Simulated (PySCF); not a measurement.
A species of formula C5H9F has this rotational fingerprint, computed with PySCF, PBE0-D3(BJ)/def2-SVP geometry optimisation, gas phase:

- Rotational constants: A = 4669, B = 3091, C = 1927 MHz
- Dipole components: |μa| = 0.59 D, |μb| = 1.38 D, |μc| = 0.00 D
- Inertial defect: -9.46 u·Å²
- κ: -0.15

Problem. Which candidate fits, each taken in the one conformer that was computed?
A. `[CH3:1]/[CH:2]=[C:3](\[CH3:4])[CH2:5][F:6]` with C2–C3–C5–F6 -2°
B. `[CH3:1][CH:2]([CH3:3])/[CH:4]=[CH:5]/[F:6]` with C1–C2–C4–C5 118°
C. `[CH2:1]=[CH:2][C@H:3]([CH3:4])[CH2:5][F:6]` with C1–C2–C3–C4 -113°, C2–C3–C5–F6 64°
D. `[CH2:1]=[CH:2][CH2:3][CH2:4][CH2:5][F:6]` with C1–C2–C3–C4 120°, C2–C3–C4–C5 174°, C3–C4–C5–F6 -61°
E. `CC(C)=C(C)F`
F. `[CH2:1]=[C:2]([CH3:3])[CH2:4][CH2:5][F:6]` with C1–C2–C4–C5 -109°, C2–C4–C5–F6 -68°

Solution. E. It is CC(C)=C(C)F, an asymmetric top. The candidates at the same level (rigid rotor, commonest isotopes):

```json
{"SMILES": "CC(C)/C=C/F", "A (MHz)": "7358", "B (MHz)": "1700", "C (MHz)": "1498", "μa (D)": "1.44", "μb (D)": "0.00", "μc (D)": "0.65", "Δ (u·Å²)": "-28.59", "point group": "Cs", "rotor": "near-prolate asymmetric top"}
{"SMILES": "C=CCCCF", "A (MHz)": "11717", "B (MHz)": "1410", "C (MHz)": "1360", "μa (D)": "0.41", "μb (D)": "1.43", "μc (D)": "0.22", "Δ (u·Å²)": "-29.98", "point group": "C1", "rotor": "near-prolate asymmetric top"}
{"SMILES": "C/C=C(\\C)CF", "A (MHz)": "4970", "B (MHz)": "2470", "C (MHz)": "1703", "μa (D)": "0.94", "μb (D)": "1.49", "μc (D)": "0.03", "Δ (u·Å²)": "-9.51", "point group": "near Cs", "rotor": "asymmetric top"}
{"SMILES": "C=C(C)CCF", "A (MHz)": "5814", "B (MHz)": "2405", "C (MHz)": "1906", "μa (D)": "0.27", "μb (D)": "1.20", "μc (D)": "0.22", "Δ (u·Å²)": "-31.91", "point group": "C1", "rotor": "asymmetric top"}
{"SMILES": "C=C[C@H](C)CF", "A (MHz)": "5131", "B (MHz)": "2435", "C (MHz)": "1977", "μa (D)": "0.61", "μb (D)": "0.59", "μc (D)": "1.27", "Δ (u·Å²)": "-50.47", "point group": "C1", "rotor": "asymmetric top"}
{"SMILES": "CC(C)=C(C)F", "A (MHz)": "4669", "B (MHz)": "3091", "C (MHz)": "1927", "μa (D)": "0.59", "μb (D)": "1.38", "μc (D)": "0.00", "Δ (u·Å²)": "-9.46", "point group": "–", "rotor": "asymmetric top"}
```

`C=C[C@H](C)CF` has B 21 % too low; `CC(C)/C=C/F` has A 58 % too high; `C=CCCCF` has A 151 % too high; `C=C(C)CCF` has A 25 % too high; `C/C=C(\C)CF` has B 20 % too low. No structure here is proved a minimum.

Run times: 6 timed runs behind this (PBE0-D3(BJ)/def2-SVP geometry optimisation; inputs of 15 atoms) needed 26 to 51 s of wall time each (median 32 s), on one thread of various AMD EPYC and Arm Neoverse processors (where recorded). Some hosts were shared with other jobs, which can slow a run.
